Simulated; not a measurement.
CH2O, SMILES `C=O` (charge 0, multiplicity 1).

Z-matrix (Å, degrees):
```
C
O 1 1.1988
H 1 1.1076 2 122.05
H 1 1.1076 3 115.90 2 180.00
```
Charge 0, multiplicity 1.

Question: Give the natural occupations of the active orbitals, the CASSCF energy and the corrected energy for frozen-core fic-MRCISD+Q@CASSCF(2e,2o)/cc-pVTZ // B3LYP-D3(BJ)/def2-TZVP.

Answer: 
- natural occupations: 1.92, 0.08
- CASSCF energy: -113.9468 Ha
- corrected energy: -114.3262 Ha
- weight of the reference: 0.919
